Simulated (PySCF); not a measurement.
Structure problem from calculated spectra and properties.

Formula: C3H4ClF.

| Item | Value |
| --- | --- |
| Rotational structure | rotational constants A, B, C: 8.986, 2.272, 1.834 GHz [GFN2-xTB] |
| Polarisability | 52.1 au [CAM-B3LYP/def2-SVPD] |
| UV, strongest line | among the 8 lowest singlet transitions: S2 at 6.85 eV (181 nm, f = 0.358) [TDDFT CAM-B3LYP/def2-SVPD] |
| Triplet | lowest triplet excitation (Tamm–Dancoff): 4.15 eV [TDA CAM-B3LYP/def2-SVPD] |
| Dipole | 0.92 D [CAM-B3LYP/def2-SVPD] |
| UV, first state | lowest singlet excitation: 6.35 eV (195 nm, f = 0.002) [TDDFT CAM-B3LYP/def2-SVPD] |
| XPS | Cl2p3/2 206.6, C1s 291.5, C1s 291.8, C1s 293.1, F1s 693.1, Cl1s 2829.3 eV [ΔSCF SCAN, pcX-2 on the ionised atom, pcseg-1 elsewhere, spin-free X2C, 2p3/2 from a spin–orbit splitting computed afterwards within the 2p shell] |

Gas-phase values; electronic properties from PySCF, density fitting. Levels stand in brackets. Isolated species at its GFN2-xTB geometry, gas phase.

Question: Propose a structure and show how it fits.

Answer: Numbering: `[CH3:1]/[C:2]([F:3])=[CH:4]\[Cl:5]`. Its formula, C3H4ClF, gives 1 degree of unsaturation: 0 rings and 1 π bond in the structure found. The core levels belong to: Cl2p3/2 206.6 eV, vinyl chlorine [Cl5]; C1s 291.5 eV, allylic carbon [C1]; C1s 291.8 eV, vinylic C–Cl carbon [C4]; C1s 293.1 eV, vinylic C–F carbon [C2]; F1s 693.1 eV, vinyl fluorine [F3]; Cl1s 2829.3 eV, vinyl chlorine [Cl5]. The hole state at 293.1 eV has ⟨S²⟩ = 0.82 against 0.75, so that value is less sure. The optimised geometry has point group Cs and is an asymmetric top. Structure: `Cl/C=C(\C)F`. Computed isomers that give other values at the same levels: `F/C=C/CCl` (core binding energies: Cl2p3/2 205.8, C1s 291.2, C1s 292.8, C1s 293.2, F1s 693.4, Cl1s 2828.4 eV); `C=C[C@H](F)Cl` (core binding energies: Cl2p3/2 206.1, C1s 290.9, C1s 291.3, C1s 294.9, F1s 693.3, Cl1s 2828.6 eV); `C/C(Cl)=C\F` (rotational constant A: 7.844 GHz; this holds for the one conformer computed). The assignments are read from this structure; whether some other isomer fits the data as well wasn't checked.

Cost: 5 timed runs behind this (inputs of 9 atoms) took 14 to 54 s of wall time each (median 28 s), on one thread of Arm Neoverse N1 or Arm Neoverse V2 (where recorded). Of these: TDDFT CAM-B3LYP/def2-SVPD, 14 s. Some hosts were shared with other jobs.
